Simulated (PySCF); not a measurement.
An unknown is described by computed data only.

Elements present: C, H and O. Monoisotopic mass: 84.0575 u.

* UV, first state: lowest singlet excitation: 5.77 eV (215 nm, f = 0.001) [TDDFT PBE0/def2-SVPD]
* Polarisability: 71.7 au [PBE0/def2-SVPD]
* 13C NMR: chemical shifts (computed TMS as zero) by class: 222.2 (1 C), 95.5 (1 C), 79.9 (1 C), 73.8 (1 C), 59.1 (1 C) ppm [GIAO PBE0/pcSseg-1]
* NMR, other nuclei: isotropic shieldings of nuclei other than C and H, by class: 310 (1 O) ppm [GIAO PBE0/pcSseg-1]
* Dipole: 1.24 D [PBE0/def2-SVPD]
* Valence photoelectron: vertical ionisation energy: 9.22 eV [ΔSCF PBE0/def2-SVPD]
* Rotational structure: rotational constants A, B, C: 17.011, 1.385, 1.362 GHz [PBE0-D3(BJ)/def2-SVP]
* Triplet: lowest triplet excitation (Tamm–Dancoff): 4.47 eV [TDA PBE0/def2-SVPD]
* Couplings: largest of the computed one-bond spin–spin couplings (means over like bonds): 13C–1H +179.4 (×2), 13C–1H +174.7, 13C–1H +145.5 (×2), 13C–1H +144.8 (×3), 13C–13C +112.3, 13C–13C +110.9, 13C–13C +56.3, 17O–13C +23.7 Hz [B3LYP/pcJ-1, spin–dipole term left out]

The electronic properties come from PySCF, for the isolated species, density fitting. Levels stand in brackets. One conformer (not necessarily the lowest) at the PBE0-D3(BJ)/def2-SVP geometry, without solvent, vibrations or thermal averaging. NMR values are class means; diastereotopic atoms form classes of their own.

Task: Which formula fits the mass and the elements?

Result: C5H8O (calculated 84.0575). No other formula that holds each of these elements comes within 0.0003 u with a fitting electron parity and a possible valence count.

Task: Give a SMILES that accounts for the data.

Result: Numbering: `[CH2:1]=[C:2]=[CH:3][CH2:4][O:5][CH3:6]`. Its formula, C5H8O, gives 2 degrees of unsaturation: 0 rings and 2 π bonds in the structure found. 5 carbons fall into 5 classes; from least to most shielded: central carbon of cumulated double bonds [C2] (222.2 ppm), outer carbon of cumulated double bonds [C3] (95.5 ppm), outer carbon of cumulated double bonds [C1] (79.9 ppm), sp3 carbon bound to oxygen [C4] (73.8 ppm), methoxy carbon [C6] (59.1 ppm). The other shieldings belong to: 310 ppm, ether oxygen [O5]. The couplings run between: +179.4 Hz, outer carbon of cumulated double bonds [C1] and its hydrogen (with 1 like pair); +174.7 Hz, outer carbon of cumulated double bonds [C3] and its hydrogen; +145.5 Hz, sp3 carbon bound to oxygen [C4] and its hydrogen (with 1 like pair); +144.8 Hz, methoxy carbon [C6] and its hydrogen (with 2 like pairs); +112.3 Hz, central carbon of cumulated double bonds [C2] and outer carbon of cumulated double bonds [C3]; +110.9 Hz, outer carbon of cumulated double bonds [C1] and central carbon of cumulated double bonds [C2]; +56.3 Hz, outer carbon of cumulated double bonds [C3] and sp3 carbon bound to oxygen [C4]; +23.7 Hz, ether oxygen [O5] and methoxy carbon [C6]. The first electron is taken from the HOMO, whose largest Löwdin shares are 0.24 on the ether oxygen, 0.20 on an outer carbon of cumulated double bonds, 0.19 on the central carbon of cumulated double bonds and 0.10 on the sp3 carbon bound to oxygen. The optimised geometry has point group C1 and is an asymmetric top. Structure: `C=C=CCOC`. Computed isomers that give other values at the same levels: `O=CC1CCC1` (lowest singlet excitation: 4.30 eV (289 nm, f = 0.000)); `C=C1CC[C@@H]1O` (rotational constant A: 4.778 GHz; this holds for the one conformer computed); `C[C@@H]1CCC1=O` (rotational constant A: 4.759 GHz; this holds for the one conformer computed). The assignments are read from this structure; whether some other isomer fits the data as well wasn't checked.

Conformer computed: `[CH2:1]=[C:2]=[CH:3][CH2:4][O:5][CH3:6]`: C2–C3–C4–O5 131°, C3–C4–O5–C6 177°.

Wall-clock times with 14 atoms in the input: PBE0/pcSseg-1 NMR shielding, 14 s; B3LYP/pcJ-1 indirect spin-spin coupling, 26 s; PBE0-D3(BJ)/def2-SVP geometry optimisation (3 runs), 34 to 66 s each; TDDFT PBE0/def2-SVPD (2 runs), 53 s to 1.9 min each. They ran on one thread of Arm Neoverse V2 (where recorded). This isn't a like-for-like benchmark. Some hosts were shared with other jobs.
